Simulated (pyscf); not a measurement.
## Four-centre exchange: O=Nb(=O)–Cl + hydrogen chloride (HCl) → O=Nb(=O)–Cl + hydrogen chloride (HCl)

Gas phase, singlet surface, charge 0. Bonds broken: Nb2–Cl4, Cl5–H6. Bonds formed: Nb2–Cl5, Cl4–H6. PySCF, gas phase, ωB97X-D3(BJ)/def2-SVP geometries.

Transition state (Å):

```xyz
6

O      0.0920    -0.1113     1.7329
Nb    -0.8080    -0.6350     0.4006
O     -1.3422    -2.2019     0.7473
Cl    -2.4399     0.9827    -0.6358
Cl     0.0995    -0.1564    -1.9024
H     -1.2395     0.6163    -1.5889
```

One imaginary mode, 598i cm⁻¹; descent along it reached the two sides named, in the forms told below.

```json
[
 {"bond": "Nb2–Cl4", "change": "breaks", "reactant side (Å)": "2.377", "saddle": "2.521", "product side": "2.7"},
 {"bond": "Cl5–H6", "change": "breaks", "reactant side (Å)": "1.303", "saddle": "1.577", "product side": "2.6"},
 {"bond": "Nb2–Cl5", "change": "forms", "reactant side (Å)": "2.7", "saddle": "2.521", "product side": "2.377"},
 {"bond": "Cl4–H6", "change": "forms", "reactant side (Å)": "2.6", "saddle": "1.576", "product side": "1.303"}
]
```

Electronic energies relative to the separated reactants (kJ/mol):

```tsv
level	barrier	reaction energy	reverse barrier
ωB97X-D3(BJ)/def2-TZVP	-83.2	0.0	-83.2
PBE/def2-TZVP	-78.9	0.0	-78.9
r²SCAN/def2-TZVP	-82.4	0.0	-82.4
B3LYP-D3(BJ)/def2-TZVP	-73.0	0.0	-73.0
PBE0-D3(BJ)/def2-TZVP	-79.2	0.0	-79.2
M06-2X/def2-TZVP	-72.1	0.0	-72.1
ωB97M-D3(BJ)/def2-TZVP	-63.6	0.0	-63.6
HF/def2-TZVP	-8.5	0.0	-8.5
```

With ωB97M-D3(BJ)/def2-TZVP energies and thermal terms (ideal gas, 1 atm, RRHO with modes under 100 cm⁻¹ raised to 100, one conformer, R ln 2 for chiral ones without a mode under 150 cm⁻¹), in kJ/mol:

```tsv
T (K)	ΔH‡	ΔG‡	ΔH	ΔG
298	-70.1	-24.6	0.0	0.0
600	-69.6	21.5	0.0	0.0
900	-67.5	66.7	0.0	0.0
1200	-65.3	111.1	0.0	0.0
```

On the reactant side the descent ends in an adduct with a Cl–Nb contact, 100.1 kJ/mol under the separated species and 17.0 kJ/mol under the saddle at ωB97X-D3(BJ)/def2-TZVP. On the product side the descent ends in an adduct with a Cl–Nb contact, 100.2 kJ/mol under the separated species and 17.0 kJ/mol under the saddle at ωB97X-D3(BJ)/def2-TZVP. At ωB97X-D3(BJ)/def2-TZVP, PBE, r²SCAN, B3LYP-D3(BJ), PBE0-D3(BJ), M06-2X, ωB97M-D3(BJ)/def2-TZVP, HF the saddle lies under the separated reactants, which points to a path from their complex (located at ωB97X-D3(BJ) alone). At ωB97X-D3(BJ)/def2-TZVP, PBE, r²SCAN, B3LYP-D3(BJ), PBE0-D3(BJ), M06-2X, ωB97M-D3(BJ)/def2-TZVP, HF the saddle lies under the separated products, which points to a path from their complex (located at ωB97X-D3(BJ) alone). What is counted as formed (Cl–Nb) is already present as a longer contact in the reactant adduct; forming that adduct is a step of its own. What is counted as broken (Cl–Nb) persists as a longer contact in the product adduct; parting that adduct is a step of its own. One saddle was located; it need not be the lowest between these sides. Elements past Kr carry the def2 core potentials, without spin-orbit coupling.
